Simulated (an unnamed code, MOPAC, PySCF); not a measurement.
Pair of molecules: HCl (SMILES Cl) (first 2 atoms) with H2S (SMILES S); geometry from B3LYP-D3(BJ)/def2-TZVP, rigid monomers moved along the line of their centres of mass till H2···S3 is 2.15 Å.
(charge 0, multiplicity 1):
```xyz
5

Cl     0.554     0.186    -0.627
H      0.473     0.349     0.661
S      0.299     0.417     2.801
H     -0.832    -0.307     2.779
H      1.069    -0.674     2.945
```

Interaction energies are E(AB) − E(A) − E(B) at the monomers' geometry in the complex; basis-set methods are counterpoise corrected.

Frozen-core correlation. CBS: X⁻³ extrapolation of the correlation energy, Hartree–Fock from the larger set. The state that PM7 reach isn't checked; PM7 holds dispersion and hydrogen-bond terms.

Codes used: unnamed code (Gaussian basis) for Hartree–Fock, density functionals and correlated methods; MOPAC for PM7 (differences of heats of formation); PySCF for the dispersion terms.

```tsv
level	interaction energy (kcal/mol)
PM7	-0.62
HF/aug-cc-pV(D+d)Z	1.52
B3LYP-D4/def2-TZVPPD	-3.30
wB97M-V/def2-TZVPPD	-2.32
MP2/aug-cc-pV(D+d)Z	-1.91
MP2/aug-cc-pV(T+d)Z	-2.76
MP2/aug-cc-pV(Q+d)Z	-3.07
SCS-MP2/aug-cc-pV(T+d)Z	-1.47
MP2/CBS(aug-cc-pV(T+d)Z, aug-cc-pV(Q+d)Z) + ΔCCSD(T)/aug-cc-pV(T+d)Z	(withheld)
```

### Question
What belongs in the gaps?

### Answer

- MP2/CBS(aug-cc-pV(T+d)Z, aug-cc-pV(Q+d)Z) + ΔCCSD(T)/aug-cc-pV(T+d)Z, interaction energy (kcal/mol): -2.44

The unnamed code is an electronic-structure program.
